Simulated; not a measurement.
# H3Si (charge +1): test of scalar relativity in Python

Aim: a test of scalar relativity, for H3Si (charge +1), run from a script. SMILES: [SiH3+].

All numbers are computed with the Python package of the program. The levels of theory stand in the script.

### 1 The system

Bond lengths: Si1–H2 1.465 Å, Si1–H3 1.465 Å, Si1–H4 1.465 Å. Angles: H2–Si1–H3 120.0°, H2–Si1–H4 120.0°, H3–Si1–H4 120.0°.

The script holds or builds the structure itself.

### 2 The script

Contents of x2c_h3si.py:

```python
# -*- coding: utf-8 -*-
"""Scalar relativity in H3Si(+)."""

import dft as az
import numpy as np

system = (
    az.Crystal.molecule()
    .atom("Si", (0.00831, -0.00063, -0.00475))
    .atom("H", (0.68079, 0.67248, 1.10921))
    .atom("H", (-0.12064, -1.45991, -0.00836))
    .atom("H", (-0.56846, 0.78806, -1.0961))
)

job = (
    system.calculation()
    .functional("b3lyp", dispersion="d4")
    .charge(1)
    .accuracy("medium")
    .forces()
)
# a set contracted for a scalar-relativistic Hamiltonian goes with the relativistic run
sets = {"none": "cc-pVTZ", "scalar": "cc-pVTZ-DK"}
found = {kind: job.basis(gaussian=basis).pseudopotentials(relativity=kind).run(threads=1).report for kind, basis in sets.items()}
for kind, each in found.items():
    dipole = 4.803205 * np.linalg.norm(each["charge_distribution"]["dipole_moment_e_ang"])
    print(f"{kind:7s} E = {each['free_energy_ev']:.4f} eV  dipole {dipole:.3f} D  largest force component {np.abs(each['forces_ev_ang']).max():.4f} eV/A")
print(f"relativity lowers the total energy by {found['none']['free_energy_ev'] - found['scalar']['free_energy_ev']:.3f} eV")
```

### 3 Launch

Started as:

```bash
python x2c_h3si.py
```

Output:

```text
none    E = -7917.5938 eV  dipole 0.031 D  largest force component 0.0951 eV/A
scalar  E = -7934.1413 eV  dipole 0.031 D  largest force component 0.0860 eV/A
relativity lowers the total energy by 16.547 eV
```

Wall time 2 s (1 thread of Arm Neoverse V1, shared host); peak memory 0.18 GiB.

### 4 Run by run

The 2 runs, in the order started:

```
run       basis  relativity  energy (eV)  SCF cycles  CPU time (s)
  1     cc-pVTZ        none   -7917.5938          12          0.72
  2  cc-pVTZ-DK      scalar   -7934.1413          12          0.76
```

### 5 Summary of results

```
                                 quantity      value
relativistic lowering of the total energy  16.547 eV
                            runs compared          2
```

**Reading.** Both runs converged. Caveats:
- The geometry is a force-field or estimated start, not a minimum of this method. The basis set changes with the Hamiltonian (a set recontracted for scalar relativity), and most of the change in the total lies in the cores.
- An ion's dipole depends on the origin; the program takes it about the centre of nuclear charge.
- b3lyp holds the VWN-RPA fit, as in Gaussian; the form of ORCA and Turbomole is b3lyp5. The dipole of an ion depends on the origin.
